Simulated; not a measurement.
Mulliken charges of `FC1COC1` from r2SCAN/def2-TZVPP (PBE0-D4/def2-TZVP geometry).

```json
{"atom": "F1", "x (Å)": "-0.783", "y (Å)": "-0.177", "z (Å)": "1.723", "charge (e)": "-0.237"}
{"atom": "C2", "x (Å)": "-0.663", "y (Å)": "-0.002", "z (Å)": "0.368", "charge (e)": "0.165"}
{"atom": "C3", "x (Å)": "0.217", "y (Å)": "-1.014", "z (Å)": "-0.356", "charge (e)": "0.127"}
{"atom": "O4", "x (Å)": "1.003", "y (Å)": "0.043", "z (Å)": "-0.927", "charge (e)": "-0.345"}
{"atom": "C5", "x (Å)": "0.377", "y (Å)": "1.018", "z (Å)": "-0.080", "charge (e)": "0.127"}
{"atom": "H6", "x (Å)": "-1.664", "y (Å)": "0.132", "z (Å)": "-0.044", "charge (e)": "0.024"}
{"atom": "H7", "x (Å)": "0.795", "y (Å)": "-1.635", "z (Å)": "0.337", "charge (e)": "0.039"}
{"atom": "H8", "x (Å)": "-0.252", "y (Å)": "-1.640", "z (Å)": "-1.119", "charge (e)": "0.030"}
{"atom": "H9", "x (Å)": "1.028", "y (Å)": "1.336", "z (Å)": "0.741", "charge (e)": "0.039"}
{"atom": "H10", "x (Å)": "0.026", "y (Å)": "1.888", "z (Å)": "-0.640", "charge (e)": "0.030"}
```

**Question.** By hand: the dipole of these point charges (1 e Å = 4.8032 D).

**Answer.** Σ q r = (-0.170, 0.026, -0.095) e Å, of length 0.196 e Å = 0.94 D.

**Question.** How does the dipole of the full density compare? (Best estimate.)

**Answer.** The program gave: (-0.203, 0.028, -0.087) e Å, 1.07 D; the point charges give 0.88 times that, at 6° from its direction.

Point charges leave out the atoms' own dipoles, such as those of lone pairs, and Mulliken's split depends on the basis, so the close match here is no proof of good charges.

Wall-clock times of runs on this molecule (10 atoms): PBE0-D4/def2-TZVPP single point, 1.6 s; PBE0-D4/def2-TZVP relaxation, 18 s. They ran on 4 threads of Arm Neoverse V2. The hosts were shared, so the times are rough. The program was a development build.
